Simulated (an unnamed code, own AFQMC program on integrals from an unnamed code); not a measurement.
AFQMC on a folder of integrals that the unnamed code wrote.

```yaml
crystal:
  periodic: [false, false, false]
  atoms:
    - {symbol: Al, position_ang: [0.858907, 0.265174, -0.575902]}
    - {symbol: C, position_ang: [1.355857, -1.288947, -1.682675]}
    - {symbol: O, position_ang: [-0.671137, 0.951174, -0.893729]}
    - {symbol: C, position_ang: [-1.525353, 1.977534, -0.524648]}
    - {symbol: H, position_ang: [1.912949, -0.942485, -2.569835]}
    - {symbol: H, position_ang: [0.447603, -1.809802, -2.027161]}
    - {symbol: H, position_ang: [1.998246, -1.998640, -1.139688]}
    - {symbol: H, position_ang: [-1.783772, 1.943079, 0.550308]}
    - {symbol: H, position_ang: [-1.092936, 2.975436, -0.725969]}
    - {symbol: H, position_ang: [-2.470763, 1.909877, -1.091301]}
basis:
  gaussian: {orbitals: def2-SVP}
magnetization: {spin_polarized: true, initial_magnetization: 1}
correlation: {method: ccsd_t, electrons: outside_noble_gas, hamiltonian_folder: ham}
```

```sh
$ dft run in.yaml --threads 1 --pin off --events-out ev --progress --plain --max-ram 16896MiB --backend cuda --devices 0, --max-vram 18GiB
```

afqmc runs on the folder ham with

```
--method phaseless --trial cisd --walkers 2400 --populations 20 --least-time 60 --time-step 0.005 --steps-per-block 50 --equilibration-blocks 28 --max-blocks 4000 --target-error 0.00029 --factor-cut 1e-05 --start spin_pure --seed 2275 --release-times 0.21,0.42,0.63,0.9 --release-step 0.03 --release-every 5 --taylor-order 6
```

Times are imaginary, in 1/Eh. The walk had a cap of 262 s. With eight or more populations the least sampling time is a fifth of least-time, and the error comes from their spread.

Log:

```
orbitals 82  electrons 12 11  factors 683 of 893
reference energy -395.82974841 Eh
CCSD correlation -0.56151632 Eh in 14 cycles, weight of the determinant in the CISD state 0.8206
energy of the start -396.390959 Eh
 block  time / (1/Eh)  mean weight  energy / Eh
     1     0.250  0.9997  -396.374810
     2     0.500  0.9999  -396.384281
     3     0.750  1.0006  -396.392785
     4     1.000  0.9998  -396.397742
     5     1.250  1.0007  -396.402266
     8     2.000  0.9998  -396.405193
    11     2.750  1.0001  -396.404336
    14     3.500  0.9998  -396.405930
    17     4.250  1.0000  -396.407052
    20     5.000  0.9998  -396.407110
    23     5.750  0.9998  -396.406417
    26     6.500  0.9997  -396.406448
    29     7.250  0.9999  -396.408138
    32     8.000  0.9995  -396.407250
    35     8.750  1.0010  -396.407256
    38     9.500  1.0004  -396.405414
    41    10.250  1.0003  -396.408580
    44    11.000  1.0002  -396.407703
    45    11.250  1.0007  -396.403742
    47    11.750  0.9996  -396.408432
    50    12.500  0.9998  -396.406981
    53    13.250  0.9998  -396.407747
    54    13.500  1.0001  -396.411529
    56    14.000  1.0003  -396.410227
    59    14.750  1.0008  -396.407137
    62    15.500  0.9992  -396.406362
    65    16.250  0.9998  -396.406231
    68    17.000  1.0000  -396.408937
    71    17.750  0.9995  -396.407284
    74    18.500  0.9997  -396.408615
    77    19.250  1.0000  -396.405857
error from the spread of 20 populations
released: time / (1/Eh)  energy / Eh  error  mean overlap
  0.21  -396.407665  0.000489  0.9972
  0.42  -396.407741  0.000446  0.9952
  0.63  -396.407964  0.000476  0.9940
  0.90  -396.408283  0.000725  0.9923
energy -396.407654 +/- 0.000443 Eh
(rows thinned)
```

The run passed its tests (sampling time, drift between the halves within three errors, error under three times the target), which doesn't prove that it has relaxed, ending at its cap on processor time.

Against this walk (error 12.1 meV) on the same determinant: CCSD(T) 46.5 meV higher. The error is statistical and leaves out the bias of the constraint. Released to 0.90 1/Eh the energy moves by -17 ± 23 meV (both errors), within twice the noise.

Cautions: constraint bias not in the error; error above the target (12.1 against 7.9 meV).

The walk took 4.4 min on 1 × NVIDIA H100 80GB HBM3 with 2 threads of AMD EPYC 7R13 Processor (Zen 3) (shared host) (the card was shared). The log's last line is the phaseless energy.
